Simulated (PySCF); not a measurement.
# triplet H3NO: levels of theory compared

We compute a comparison of 6 runs (U-revPBE/def2-TZVPP, U-wB97M-V/def2-TZVPP, UB2PLYP/def2-TZVPP, UBHLYP/def2-TZVPP, UM06-L/def2-TZVPP, UPBE/def2-TZVPP) of triplet H3NO. Input form: a Python script.

The results are computed with PySCF 2.14.0.

2 further runs of the same task are left out: 2 set aside as unsound or not needed.

### 1 The system as given

The species is H3NO (5 atoms), meant as a triplet with charge 0. SMILES of the parent species: `NO`. The shape is that of a GFN2-xTB optimisation. This is one conformer, not always the lowest. That shape belongs to the parent species and isn't relaxed for this state.

Bond lengths: N1–O2 1.432 Å, N1–H3 1.020 Å, N1–H4 1.020 Å, O2–H5 0.966 Å. Angles: N1–O2–H5 105.0°, O2–N1–H3 105.6°, O2–N1–H4 105.6°, H3–N1–H4 107.4°.

### 2 A single-point energy at U-revPBE/def2-TZVPP (run 1)

The input, job.py:

```python
from pyscf import gto, dft

mol = gto.Mole()
mol.atom = '''
N   -0.178910  -0.366440  -0.312920
O    0.371730   0.674250   0.501760
H   -0.161770  -1.206140   0.265260
H   -1.156690  -0.114310  -0.454620
H    1.125640   1.012630   0.000530
'''
mol.charge = 0
mol.verbose = 3
mol.max_memory = 1860
mol.basis = 'def2-tzvpp'
mol.spin = 2
mol.build()

mf = dft.UKS(mol, xc='revpbe')
mf.conv_tol = 1e-10
mf.grids.level = 5
mf.kernel()
if not mf.converged:
    mf = mf.newton().run(mf.mo_coeff, mf.mo_occ)

energy = mf.e_tot
print('E(%s) = %.9f' % ('REVPBE', energy))
```

On the command line:

```console
$ OMP_NUM_THREADS=1 python job.py
```

Output:

```text
WARN: HOMO -0.0221065324375471 >= LUMO -0.289143369623247

WARN: HOMO -0.0402429445593846 >= LUMO -0.050284606598945

WARN: HOMO -0.022322882116459 >= LUMO -0.221841120139446

WARN: HOMO -0.0494012208324009 >= LUMO -0.267997359483181

WARN: HOMO -0.0315731423504049 >= LUMO -0.243951102405697

WARN: HOMO -0.0365885471791673 >= LUMO -0.248945565040773

WARN: HOMO -0.0275740912645349 >= LUMO -0.237500030862534

WARN: HOMO -0.0301228664950237 >= LUMO -0.237460619058298

WARN: HOMO -0.0304953930943797 >= LUMO -0.238023744992636

WARN: HOMO -0.0308072923868247 >= LUMO -0.238544487132181

WARN: HOMO -0.0309483750671147 >= LUMO -0.238764618990112

WARN: HOMO -0.0309914817081416 >= LUMO -0.238808613042217

WARN: HOMO -0.0310476997520369 >= LUMO -0.238882785697839

WARN: HOMO -0.0310409263898303 >= LUMO -0.23886983274429

WARN: HOMO -0.0310411109996247 >= LUMO -0.238868897378431

WARN: HOMO -0.0310414961279058 >= LUMO -0.238869305733099

WARN: HOMO -0.0310414099113986 >= LUMO -0.238869181251611

converged SCF energy = -131.518221848352  <S^2> = 2.0032827  2S+1 = 3.0021877
E(REVPBE) = -131.518221848
```

It took 27 s on 1 thread of Arm Neoverse V2, shared host; peak memory 0.52 GiB.

### 3 A single-point energy at U-wB97M-V/def2-TZVPP (run 2)

The input, input.py:

```python
from pyscf import gto, dft

system = gto.Mole()
system.atom = '''
N     -0.338091    -0.692471    -0.591333
O      0.702468     1.274148     0.948189
H     -0.305701    -2.279274     0.501269
H     -2.185827    -0.216015    -0.859107
H      2.127151     1.913593     0.001002
'''
system.verbose = 3
system.spin = 2
system.charge = 0
system.unit = 'bohr'
system.basis = 'def2-tzvpp'
system.max_memory = 1860
system.build()

mf = dft.UKS(system, xc='wb97m-v')
mf.grids.level = 5
mf.nlcgrids.level = 1
mf.conv_tol = 1e-10
mf.kernel()
if not mf.converged:
    mf = mf.newton().run(mf.mo_coeff, mf.mo_occ)

e_tot = mf.e_tot
print('E = %.10f Eh' % e_tot)
```

On the command line:

```console
$ OMP_NUM_THREADS=1 python input.py
```

Output:

```text
WARN: HOMO 0.0383130042685476 >= LUMO -0.289118502444779

WARN: HOMO -0.0923093556471812 >= LUMO -0.142698241365743

converged SCF energy = -131.48507943909  <S^2> = 2.006415  2S+1 = 3.0042736
E = -131.4850794391 Eh
```

Wall time 2.3 min (1 thread of Arm Neoverse V2, shared host); peak memory 0.58 GiB.

Runs 3 to 5 aren't shown in full; the table further down has their settings and results.

### 4 A single-point energy at UPBE/def2-TZVPP (run 6)

The input, job.py:

```python
from pyscf import gto, dft

mol = gto.Mole()
mol.atom = '''
N     -0.338091    -0.692471    -0.591333
O      0.702468     1.274148     0.948189
H     -0.305701    -2.279274     0.501269
H     -2.185827    -0.216015    -0.859107
H      2.127151     1.913593     0.001002
'''
mol.max_memory = 1860
mol.verbose = 4
mol.basis = 'def2-tzvpp'
mol.unit = 'bohr'
mol.spin = 2
mol.charge = 0
mol.build()

mf = dft.UKS(mol, xc='pbe')
mf.conv_tol = 1e-10
mf.grids.level = 5
mf.kernel()
if not mf.converged:
    mf = mf.newton().run(mf.mo_coeff, mf.mo_occ)

e_final = mf.e_tot
print('E = %.10f Eh' % e_final)
```

On the command line:

```console
$ OMP_NUM_THREADS=1 python job.py
```

Output:

```text
PySCF version 2.14.0

[... 63 lines left out ...]
[... the frontier-level lines of each cycle are left out ...]
[... 11 lines left out ...]
[... 11 lines left out ...]
[... 11 lines left out ...]
[... 11 lines left out ...]
[... 11 lines left out ...]
[... 11 lines left out ...]
[... 1 line left out ...]
cycle= 14 E= -131.411306708702  delta_E= -3.89e-09  |g|= 2.68e-05  |ddm|= 0.00267


cycle= 15 E= -131.411306709284  delta_E= -5.82e-10  |g|= 4.1e-06  |ddm|= 0.000572


cycle= 16 E= -131.411306709288  delta_E= -3.81e-12  |g|= 4.02e-06  |ddm|= 4.64e-05


Extra cycle  E= -131.411306709096  delta_E= 1.92e-10  |g|= 1.62e-05  |ddm|= 0.000621
converged SCF energy = -131.411306709096  <S^2> = 2.0030129  2S+1 = 3.0020079
E = -131.4113067091 Eh
```

Wall time 28 s (1 thread of Arm Neoverse V2, shared host); peak memory 0.52 GiB.

### 5 All runs side by side

```tsv
run	level	nlc grid	frozen core orbitals	energy (Eh)	dipole moment (D)	HOMO energy (eV)	⟨S²⟩	wall time
1	U-revPBE/def2-TZVPP	–	–	-131.518222	0.72	-0.84	2.003	27 s
2	U-wB97M-V/def2-TZVPP	1	–	-131.485079	3.05	-3.51	2.006	2.3 min
3	UB2PLYP/def2-TZVPP	–	2	-131.446403	1.91	-2.47	2.011	37 s
4	UBHLYP/def2-TZVPP	–	–	-131.463952	1.93	-2.50	2.010	35 s
5	UM06-L/def2-TZVPP	–	–	-131.514296	2.33	-0.57	2.008	70 s
6	UPBE/def2-TZVPP	–	–	-131.411307	0.85	-0.88	2.003	28 s
```

### 6 Results

| quantity | value |
| --- | --- |
| run 6: total energy | -131.41131 Eh |
| run 6: dipole moment | 0.85 D |
| run 6: HOMO energy (highest over α and β) | -0.88 eV |
| run 6: ⟨S²⟩ | 2.003 |

**Reading.** The dipole moment (its size) runs from 0.72 D (U-revPBE/def2-TZVPP) to 3.05 D (U-wB97M-V/def2-TZVPP). Totals of different functionals can't be ranked against each other. All runs together took 5.6 min, the longest 2.3 min.
